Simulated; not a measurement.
Stretching the C1–Cl2 bond in CH3Cl (SMILES CCl) (multiplicity 1 held, fragments rigid). Energies count from the point at 1.794 Å.
Geometry at that point (charge 0, multiplicity 1):
```xyz
5

C     -1.1320    -0.0580    -0.0264
Cl     0.6595     0.0338     0.0154
H     -1.4222    -0.7002    -0.8524
H     -1.4752    -0.4716     0.9171
H     -1.5225     0.9452    -0.1677
```

Restricted levels (R-, RO-) in cc, def2 and unpolarised 6-31G sets keep to the state of the molecule at rest. U- levels take the lowest unrestricted solution at each point, which mixes spins at long bonds. Levels need not reach the same state.

Frozen-core correlation.

The values were computed with an electronic-structure code (Gaussian basis) for Hartree–Fock, density functionals and correlated methods. Values without a source in brackets are computed.

### Question
One of these levels gives 161.61 kcal/mol for the energy at R = 5.742 Å. Which?
A. U-HF/cc-pV(T+d)Z
B. R-r2SCAN/cc-pV(T+d)Z
C. R-wB97X-V/cc-pV(T+d)Z
D. U-CCSD/cc-pV(T+d)Z

### Answer
C, R-wB97X-V/cc-pV(T+d)Z. The others give 59.22 (U-HF/cc-pV(T+d)Z), 120.20 (R-r2SCAN/cc-pV(T+d)Z), 86.64 (U-CCSD/cc-pV(T+d)Z)

Doubts at one or more of the structures used: a spin-contaminated determinant (U-HF/cc-pV(T+d)Z, U-CCSD/cc-pV(T+d)Z); a restricted determinant that unrestricted orbitals would lower (R-r2SCAN/cc-pV(T+d)Z, R-wB97X-V/cc-pV(T+d)Z).

The program is a quantum-chemistry and plane-wave code.
